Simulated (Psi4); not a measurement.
**C3H3NO (isoxazole) at OMP2/def2-SVP (density fitting for correlation)**

What is the energy change on altering one bond length of C3H3NO (isoxazole) at OMP2/def2-SVP (density fitting for correlation)? 

Program for the calculation: Psi4 1.11.

## Step 1: The structure to begin with

C3H3NO has 8 atoms, charge 0, and is taken as a singlet. SMILES: `c1cnoc1`. Geometry: relaxed at PBE0-D4/def2-TZVP.

Bond lengths: C1–C2 1.416 Å, C2–N3 1.302 Å, N3–O4 1.373 Å, C1–C5 1.352 Å, O4–C5 1.333 Å, C1–H6 1.076 Å, C2–H7 1.080 Å, C5–H8 1.079 Å. Some angles: C1–C2–N3 112.0°, C2–C1–C5 102.7°, C2–N3–O4 105.7°, N3–O4–C5 109.2°, C1–C5–O4 110.4°, C1–C2–H7 129.0°, N3–C2–H7 119.0°, C2–C1–H6 128.9°, C5–C1–H6 128.4°, C1–C5–H8 133.5°.

## Step 2: A single-point energy at OMP2/def2-SVP (density fitting for correlation)

Contents of c3h3no.json:

```json
{
  "schema_name": "qcschema_input",
  "schema_version": 1,
  "molecule": {
    "schema_name": "qcschema_molecule",
    "schema_version": 2,
    "symbols": ["C", "C", "N", "O", "C", "H", "H", "H"],
    "geometry": [-0.84765555, 0.61212009, 1.04035092, 1.75818229, 0.00801244, 1.06848895, 2.49398495, -1.00476738, -1.05034757, 0.38134673, -1.10057649, -2.55190506, -1.57508672, -0.13929171, -1.29075853, -1.97797633, 1.45869849, 2.50422727, 3.12273463, 0.27750628, 2.56277098, -3.35552999, -0.11172061, -2.28282695],
    "molecular_charge": 0,
    "molecular_multiplicity": 1,
    "fix_symmetry": "c1"
  },
  "driver": "energy",
  "model": {
    "method": "omp2",
    "basis": "def2-SVP"
  },
  "keywords": {
    "puream": true,
    "e_convergence": 1e-09,
    "d_convergence": 1e-08,
    "scf_type": "pk",
    "num_frozen_docc": 5
  }
}
```

Launch:

```sh
$ psi4 --qcschema c3h3no.json -n 1 --memory 2200MB
```

stdout:

```text
Psi4 1.11 release

   => Loading Basis Set <=

    Name: DEF2-SVP
    Role: ORBITAL
    Keyword: BASIS

         ---------------------------------------------------------
                                   SCF
                              RHF Reference
                        1 Threads,   2098 MiB Core
         ---------------------------------------------------------

  ==> Geometry <==

    Molecular point group: c1
    Full point group: C1

    Geometry (in Bohr), charge = 0, multiplicity = 1:

       Center              X                  Y                   Z               Mass
    ------------   -----------------  -----------------  -----------------  -----------------
         C           -1.294187277038     0.963694397762     1.661935313928    12.000000000000
         C            1.311650562962     0.359586747762     1.690073343928    12.000000000000
         N            2.047453222962    -0.653193072238    -0.428763176072    14.003074004430
         O           -0.065184997038    -0.749002182238    -1.930320666072    15.994914619570
         C           -2.021618447038     0.212282597762    -0.669174136072    12.000000000000
         H           -2.424508057038     1.810272797762     3.125811663928     1.007825032230
         H            2.676202902962     0.629080587762     3.184355373928     1.007825032230
         H           -3.802061717038     0.239853697762    -1.661242556072     1.007825032230

  Running in c1 symmetry.

  Rotational constants: A =      0.33213  B =      0.32580  C =      0.16447 [cm^-1]
  Rotational constants: A =   9956.96473  B =   9767.29171  C =   4930.60812 [MHz]
  Nuclear repulsion =  163.234937957522419

  Charge       = 0
  Multiplicity = 1
  Electrons    = 36
  Nalpha       = 18
  Nbeta        = 18

  ==> Algorithm <==

  SCF Algorithm Type is PK.
  DIIS enabled.
  MOM disabled.
  Fractional occupation disabled.
  Guess Type is SAD.
  Energy threshold   = 1.00e-09
  Density threshold  = 1.00e-08
  Integral threshold = 1.00e-12

  ==> Primary Basis <==

  Basis Set: DEF2-SVP
    Blend: DEF2-SVP
    Number of shells: 39
    Number of basis functions: 85
    Number of Cartesian functions: 90
    Spherical Harmonics?: true
    Max angular momentum: 2

  ==> Integral Setup <==

  Using in-core PK algorithm.
   Calculation information:
      Number of atoms:                   8
      Number of AO shells:              39
      Number of primitives:             75
      Number of atomic orbitals:        90
      Number of basis functions:        85

      Integral cutoff                 1.00e-12
      Number of threads:                 1

  Performing in-core PK
  Using 13362680 doubles for integral storage.
  We computed 296948 shell quartets total.
  Whereas there are 304590 unique shell quartets.

  ==> DiskJK: Disk-Based J/K Matrices <==

    J tasked:                  Yes
    K tasked:                  Yes
    wK tasked:                  No
    Memory [MiB]:             1573
    Schwarz Cutoff:          1E-12

  Minimum eigenvalue in the overlap matrix is 1.5108040301E-03.
  Reciprocal condition number of the overlap matrix is 2.6167546214E-04.
    Using symmetric orthogonalization.

  ==> Pre-Iterations <==

  SCF Guess: Superposition of Atomic Densities via on-the-fly atomic UHF (no occupation information).

   -------------------------
    Irrep   Nso     Nmo
   -------------------------
     A         85      85
   -------------------------
    Total      85      85
   -------------------------

  ==> Iterations <==

                        Total Energy        Delta E     RMS |[F,P]|

   @RHF iter SAD:  -244.00266509038707   -2.44003e+02   0.00000e+00
   @RHF iter   1:  -244.32823109616143   -3.25566e-01   3.84992e-03 DIIS/ADIIS
   @RHF iter   2:  -244.38601923075512   -5.77881e-02   1.65105e-03 DIIS/ADIIS
   @RHF iter   3:  -244.39473680418573   -8.71757e-03   6.47323e-04 DIIS/ADIIS
   @RHF iter   4:  -244.39645451972848   -1.71772e-03   1.84237e-04 DIIS/ADIIS
   @RHF iter   5:  -244.39659975991896   -1.45240e-04   4.76400e-05 DIIS
   @RHF iter   6:  -244.39662200423010   -2.22443e-05   2.34186e-05 DIIS
   @RHF iter   7:  -244.39662852141811   -6.51719e-06   8.28548e-06 DIIS
   @RHF iter   8:  -244.39662931083203   -7.89414e-07   2.79241e-06 DIIS
   @RHF iter   9:  -244.39662939360608   -8.27741e-08   1.01975e-06 DIIS
   @RHF iter  10:  -244.39662940096258   -7.35650e-09   3.70307e-07 DIIS
   @RHF iter  11:  -244.39662940234030   -1.37771e-09   1.30026e-07 DIIS
   @RHF iter  12:  -244.39662940252651   -1.86219e-10   5.13067e-08 DIIS
   @RHF iter  13:  -244.39662940255741   -3.08944e-11   2.43386e-08 DIIS
   @RHF iter  14:  -244.39662940256497   -7.56017e-12   7.97050e-09 DIIS
  Energy and wave function converged.

  ==> Post-Iterations <==

    Orbital Energies [Eh]
    ---------------------

    Doubly Occupied:

       1A    -20.646557     2A    -15.622293     3A    -11.323904
       4A    -11.285593     5A    -11.248667     6A     -1.502188
       7A     -1.161993     8A     -1.073797     9A     -0.842030
      10A     -0.813720    11A     -0.752771    12A     -0.669733
      13A     -0.628987    14A     -0.595856    15A     -0.576552
      16A     -0.482961    17A     -0.434141    18A     -0.376811

    Virtual:

      19A      0.128905    20A      0.195287    21A      0.214681
      22A      0.217139    23A      0.230522    24A      0.328652
      25A      0.352437    26A      0.399081    27A      0.437208
      28A      0.546049    29A      0.573684    30A      0.580374
      31A      0.671869    32A      0.716484    33A      0.726728
      34A      0.768162    35A      0.798400    36A      0.829818
      37A      0.856344    38A      0.870284    39A      0.925726
      40A      0.954567    41A      0.971926    42A      1.024049
      43A      1.078966    44A      1.107465    45A      1.194145
      46A      1.250725    47A      1.276539    48A      1.315023
      49A      1.409979    50A      1.410061    51A      1.504583
      52A      1.605402    53A      1.659715    54A      1.745177
      55A      1.758823    56A      1.844864    57A      1.892094
      58A      1.977092    59A      2.014413    60A      2.128245
      61A      2.164479    62A      2.173218    63A      2.181947
      64A      2.256766    65A      2.276141    66A      2.340336
      67A      2.455202    68A      2.524380    69A      2.577322
      70A      2.643532    71A      2.663678    72A      2.749098
      73A      2.828815    74A      3.013488    75A      3.026362
      76A      3.084310    77A      3.134008    78A      3.282429
      79A      3.362993    80A      3.375537    81A      3.430254
      82A      3.583114    83A      3.793074    84A      3.904348
      85A      4.076961

    Final Occupation by Irrep:
              A
    DOCC [    18 ]
    NA   [    18 ]
    NB   [    18 ]

  @RHF Final Energy:  -244.39662940256497

   => Energetics <=

    Nuclear Repulsion Energy =            163.2349379575224191
    One-Electron Energy =                -655.1860243732907065
    Two-Electron Energy =                 247.5544570132032902
    Total Energy =                       -244.3966294025649688

Computation Completed

Properties will be evaluated at   0.000000,   0.000000,   0.000000 [a0]

Properties computed using the SCF density matrix

 Multipole Moments:

 ------------------------------------------------------------------------------------
     Multipole            Electronic (a.u.)      Nuclear  (a.u.)        Total (a.u.)
 ------------------------------------------------------------------------------------

 L = 1.  Multiply by 2.5417464519 to convert [e a0] to [Debye]
 Dipole X            :          0.8386923           -1.7646053           -0.9259129
 Dipole Y            :         -0.7978600            1.3282206            0.5303606
 Dipole Z            :         -1.5147532            2.3020241            0.7872708
 Magnitude           :                                                    1.3260439

 ------------------------------------------------------------------------------------

	total time  =          2 seconds =       0.03 minutes
  Constructing Basis Sets for DFOCC...

   => Loading Basis Set <=

    Name: (DEF2-SVP AUX)
    Role: JKFIT
    Keyword: DF_BASIS_SCF

   => Loading Basis Set <=

    Name: (DEF2-SVP AUX)
    Role: RIFIT
    Keyword: DF_BASIS_CC

  Module DFOCC Options:
  ----------------------------------------------------------------------------
  ACTIVE                        => (empty)
  BASIS_RELATIVISTIC            => (empty)
  BENCH                         => (empty)
  CC_DIIS_MAX_VECS              => (empty)
  CC_DIIS_MIN_VECS              => (empty)
  CC_LAMBDA                     => (empty)
  CC_MAXITER                    => (empty)
  CC_TYPE                       => (empty)
  CHOLESKY                      => FALSE           !
  CHOLESKY_TOLERANCE            => (empty)
  CI_TYPE                       => (empty)
  COMPUT_S2                     => (empty)
  CUBEPROP_BASIS_FUNCTIONS      => (empty)
  CUBEPROP_FILEPATH             => (empty)
  CUBEPROP_ISOCONTOUR_THRESHOLD => (empty)
  CUBEPROP_ORBITALS             => (empty)
  CUBEPROP_TASKS                => (empty)
  CUBIC_BASIS_TOLERANCE         => (empty)
  CUBIC_BLOCK_MAX_POINTS        => (empty)
  CUBIC_GRID_OVERAGE            => (empty)
  CUBIC_GRID_SPACING            => (empty)
  CUTOFF                        => (empty)
  DDX                           => (empty)
  DEBUG                         => (empty)
  DERTYPE                       => (empty)
  DF_BASIS_CC                   => (empty)
  DIE_IF_NOT_CONVERGED          => (empty)
  DKH_ORDER                     => (empty)
  DOCC                          => (empty)
  DO_DIIS                       => (empty)
  DO_LEVEL_SHIFT                => (empty)
  DO_SCS                        => FALSE           !
  DO_SOS                        => FALSE           !
  E3_SCALE                      => (empty)
  EKT_IP                        => (empty)
  EXTERNAL_POTENTIAL_SYMMETRY   => (empty)
  E_CONVERGENCE                 => 1e-09           !
  FREEZE_CORE                   => (empty)
  FREEZE_CORE_POLICY            => (empty)
  FROZEN_DOCC                   => (empty)
  FROZEN_UOCC                   => (empty)
  HESS_TYPE                     => (empty)
  INTEGRAL_CUTOFF               => (empty)
  INTEGRAL_PACKAGE              => (empty)
  LEVEL_SHIFT                   => (empty)
  LINEQ_SOLVER                  => (empty)
  LITERAL_CFOUR                 => (empty)
  LS_THC_BASIS_TOLERANCE        => (empty)
  LS_THC_DF                     => (empty)
  LS_THC_PRUNING_SCHEME         => (empty)
  LS_THC_RADIAL_POINTS          => (empty)
  LS_THC_SPHERICAL_POINTS       => (empty)
  LS_THC_S_EPSILON              => (empty)
  LS_THC_WEIGHTS_TOLERANCE      => (empty)
  MAT_NUM_COLUMN_PRINT          => (empty)
  MAX_MOGRAD_CONVERGENCE        => (empty)
  MAX_RADIAL_MOMENT             => (empty)
  MBIS_D_CONVERGENCE            => (empty)
  MBIS_MAXITER                  => (empty)
  MBIS_PRUNING_SCHEME           => (empty)
  MBIS_RADIAL_POINTS            => (empty)
  MBIS_SPHERICAL_POINTS         => (empty)
  MOLDEN_WITH_VIRTUAL           => (empty)
  MOLDEN_WRITE                  => (empty)
  MO_DIIS_NUM_VECS              => (empty)
  MO_MAXITER                    => (empty)
  MO_STEP_MAX                   => (empty)
  MP2_AMP_TYPE                  => (empty)
  MP2_OS_SCALE                  => (empty)
  MP2_SOS_SCALE                 => (empty)
  MP2_SOS_SCALE2                => (empty)
  MP2_SS_SCALE                  => (empty)
  MP2_TYPE                      => (empty)
  MP_TYPE                       => (empty)
  NAT_ORBS                      => FALSE           !
  NUM_FROZEN_DOCC               => 5               !
  NUM_FROZEN_UOCC               => (empty)
  NUM_GPUS                      => (empty)
  OCC_ORBS_PRINT                => (empty)
  OEPROP                        => (empty)
  OO_SCALE                      => (empty)
  OPT_METHOD                    => (empty)
  ORBITAL_OPTIMIZER_PACKAGE     => (empty)
  ORB_OPT                       => TRUE            !
  ORB_RESP_SOLVER               => (empty)
  ORTH_TYPE                     => (empty)
  PARENT_SYMMETRY               => (empty)
  PCG_BETA_TYPE                 => (empty)
  PCG_CONVERGENCE               => (empty)
  PCG_MAXITER                   => (empty)
  PCM                           => (empty)
  PE                            => (empty)
  PPL_TYPE                      => (empty)
  PRINT                         => (empty)
  PRINT_NOONS                   => (empty)
  PROPERTIES                    => (empty)
  PROPERTIES_ORIGIN             => (empty)
  PUREAM                        => TRUE            !
  QCHF                          => (empty)
  QC_MODULE                     => (empty)
  RAS1                          => (empty)
  RAS2                          => (empty)
  RAS3                          => (empty)
  RAS4                          => (empty)
  READ_SCF_3INDEX               => (empty)
  REGULARIZATION                => (empty)
  REG_PARAM                     => (empty)
  RELATIVISTIC                  => (empty)
  REMP_A                        => (empty)
  RESTRICTED_DOCC               => (empty)
  RESTRICTED_UOCC               => (empty)
  RMS_MOGRAD_CONVERGENCE        => (empty)
  R_CONVERGENCE                 => (empty)
  SCF_TYPE                      => PK              !
  SCREENING                     => (empty)
  SCS_TYPE                      => (empty)
  SOCC                          => (empty)
  SOS_TYPE                      => (empty)
  TRIPLES_IABC_TYPE             => (empty)
  WFN                           => (empty)
  WFN_TYPE                      => DF-OMP2         !
  WRITER_FILE_LABEL             => (empty)
  ZORA_BASIS_TOLERANCE          => (empty)
  ZORA_NR_DEBUG                 => (empty)
  ZORA_PRUNING_SCHEME           => (empty)
  ZORA_RADIAL_POINTS            => (empty)
  ZORA_SPHERICAL_POINTS         => (empty)

	Warning: cc_lambda option is changed to TRUE
	For this residual convergence, default PCG convergence is:     1.00e-07
	For this energy convergence, default RMS orbital gradient is:     3.16e-07
	For this energy convergence, default MAX orbital gradient is:     2.00e-06

 ==============================================================================
 ==============================================================================
 ==============================================================================

                      DF-OMP2 (DF-OO-MP2)

 ==============================================================================
 ==============================================================================
 ==============================================================================

	MO Hessian type is changed to 'HF'
	MO spaces...

	 FC   OCC   VIR   FV
	----------------------
	  5   13    67    0
	Number of basis functions in the DF-HF basis: 433
	Number of basis functions in the DF-CC basis: 282

	Minimum required memory for amplitudes:     17.36 MB

	Computing DF-MP2 energy using SCF MOs (Canonical DF-MP2)...
	=======================================================================
	Nuclear Repulsion Energy (a.u.)    :   163.23493795752242
	DF-HF Energy (a.u.)                :  -244.39662940256497
	REF Energy (a.u.)                  :  -244.39662940256497
	DF-MP2 Correlation Energy (a.u.)   :    -0.73598877249748
	DF-MP2 Total Energy (a.u.)         :  -245.13261817506245
	=======================================================================

	Number of independent-pairs: 1271

 ==============================================================================
 ================ Performing DF-OMP2 iterations... ============================
 ==============================================================================
	            Minimizing DF-MP2-L Functional
	            ------------------------------
 Iter       E_total           DE           RMS MO Grad      MAX MO Grad      RMS T2
 ----    ---------------    ----------     -----------      -----------     ----------
	successfully fired up coupled DIIS...
   1     -245.1458150566     -1.32e-02       6.26e-04         5.61e-03        3.30e-05
   2     -245.1461042094     -2.89e-04       1.94e-04         1.59e-03        4.97e-06
   3     -245.1461418372     -3.76e-05       1.28e-04         1.34e-03        1.62e-06
   4     -245.1461581830     -1.63e-05       1.02e-04         1.13e-03        3.31e-07
   5     -245.1461809725     -2.28e-05       6.19e-05         7.00e-04        3.58e-07
   6     -245.1461931315     -1.22e-05       2.86e-05         4.74e-04        1.57e-07
   7     -245.1461945207     -1.39e-06       2.27e-05         4.02e-04        4.74e-08
   8     -245.1461958929     -1.37e-06       1.44e-05         2.74e-04        4.67e-08
   9     -245.1461965417     -6.49e-07       9.21e-06         1.56e-04        2.26e-08
  10     -245.1461967533     -2.12e-07       6.53e-06         1.02e-04        2.62e-08
  11     -245.1461968747     -1.21e-07       4.58e-06         7.46e-05        1.92e-08
  12     -245.1461969205     -4.58e-08       3.59e-06         6.36e-05        1.51e-08
  13     -245.1461969585     -3.80e-08       2.49e-06         4.88e-05        7.10e-09
  14     -245.1461969749     -1.64e-08       1.88e-06         3.80e-05        2.40e-09
  15     -245.1461969868     -1.20e-08       1.23e-06         2.56e-05        3.98e-09
  16     -245.1461969897     -2.84e-09       1.01e-06         2.13e-05        9.35e-10
  17     -245.1461969929     -3.19e-09       6.99e-07         1.45e-05        2.24e-09
  18     -245.1461969945     -1.60e-09       4.61e-07         9.10e-06        1.80e-09
  19     -245.1461969949     -4.30e-10       3.66e-07         6.99e-06        5.31e-10
  20     -245.1461969953     -3.59e-10       2.59e-07         4.80e-06        3.70e-10
  21     -245.1461969955     -2.58e-10       1.55e-07         2.13e-06        2.71e-10
  22     -245.1461969956     -5.74e-11       1.07e-07         1.59e-06        1.71e-10
  23     -245.1461969956     -2.43e-11       7.81e-08         1.26e-06        1.66e-10
  24     -245.1461969956     -1.51e-11       5.30e-08         8.66e-07        1.14e-10
  25     -245.1461969956     -8.16e-12       3.44e-08         5.95e-07        7.93e-11
  26     -245.1461969956     -3.01e-12       2.51e-08         5.68e-07        7.43e-11

 ==============================================================================
 ======================== DF-OMP2 ITERATIONS ARE CONVERGED ====================
 ==============================================================================

	Computing MP2 energy using optimized MOs...
	=======================================================================
	Nuclear Repulsion Energy (a.u.)    :   163.23493795752242
	DF-HF Energy (a.u.)                :  -244.39662940256497
	REF Energy (a.u.)                  :  -244.38176764948608
	DF-MP2 Correlation Energy (a.u.)   :    -0.74956759303834
	DF-MP2 Total Energy (a.u.)         :  -245.14619699560330
	=======================================================================

	=======================================================================
	================ DF-OMP2 FINAL RESULTS ================================
	=======================================================================
	Nuclear Repulsion Energy (a.u.)    :   163.23493795752242
	DF-HF Energy (a.u.)                :  -244.39662940256497
	REF Energy (a.u.)                  :  -244.38176764948608
	DF-OMP2 Correlation Energy (a.u.)  :    -0.74956759305553
	Edfomp2 - Eref (a.u.)              :    -0.76442934613442
	DF-OMP2 Total Energy (a.u.)        :  -245.14619699562050
	=======================================================================

	total time  =         19 seconds =       0.32 minutes

    Psi4 run time: 0:00:21.60
```

The result, in JSON:

```text
{
 "driver": "energy",
 "model": {
  "method": "omp2",
  "basis": "def2-SVP"
 },
 "success": true,
 "return_result": -245.1461969956205,
 "properties": {
  "calcinfo_nbasis": 85,
  "calcinfo_nmo": 85,
  "calcinfo_nalpha": 18,
  "calcinfo_nbeta": 18,
  "calcinfo_natom": 8,
  "nuclear_repulsion_energy": 163.23493795752242,
  "return_energy": -245.1461969956205,
  "scf_one_electron_energy": -655.1860243732907,
  "scf_two_electron_energy": 247.5544570132033,
  "scf_dipole_moment": [-0.9259129499536135, 0.5303605534695661, 0.7872708068545844],
  "scf_total_energy": -244.39662940256497,
  "scf_iterations": 14,
  "mp2_singles_energy": 0.0,
  "mp2_doubles_energy": -0.735988772497483,
  "mp2_correlation_energy": -0.7359887724974783,
  "mp2_total_energy": -245.13261817506245
 }
}
```

Wall time 24 s (1 thread of Intel Xeon Platinum 8259CL at 2.50GHz (Skylake/Cascade Lake), shared host); peak memory 0.29 GiB.

[end of part 1 of 2]
